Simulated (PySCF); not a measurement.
C3H3NO.
SMILES with atom numbers: `[cH:1]1[cH:2][n:3][o:4][cH:5]1` (hydrogens: H6 on C1; H7 on C2; H8 on C5)

Level of theory: PySCF, PBE0-D3(BJ)/def2-SVP geometry optimisation, gas phase.

Task: List the bond lengths and angles at this level.

Result: 
```csv
bond,length (Å)
C1–C2,1.422
C2–N3,1.307
N3–O4,1.361
O4–C5,1.332
C1–C5,1.361
C1–H6,1.086
C2–H7,1.090
C5–H8,1.088
```

A selection of angles:
```csv
angle,degrees
C2–C1–C5,102.5
C2–C1–H6,128.9
C5–C1–H6,128.6
C1–C2–N3,111.8
C1–C2–H7,129.0
N3–C2–H7,119.2
C2–N3–O4,105.8
N3–O4–C5,109.9
O4–C5–H8,116.2
C1–C5–O4,110.0
C1–C5–H8,133.8
```

The 2 C–C bonds span 1.361 Å (C1–C5, aromatic) to 1.422 Å (C1–C2, aromatic), a spread of 0.061 Å. The 5 heavy atoms lie in one plane (0.000 Å rms). The 5-membered ring C1–C2–N3–O4–C5 has internal angles of 102.5° to 111.8° (sum 540°, against 540° for a flat polygon); it is planar, 0.00 Å rms from its mean plane, widest ring torsion 0°.

Point group: Cs (tolerance 0.08 Å). No frequency check.

Timing: the PBE0-D3(BJ)/def2-SVP geometry optimisation behind this (8 atoms in its input) took 7.1 s on one thread of Intel Xeon 6975P-C, with a peak memory of 0.4 GiB. The host was shared with other jobs.
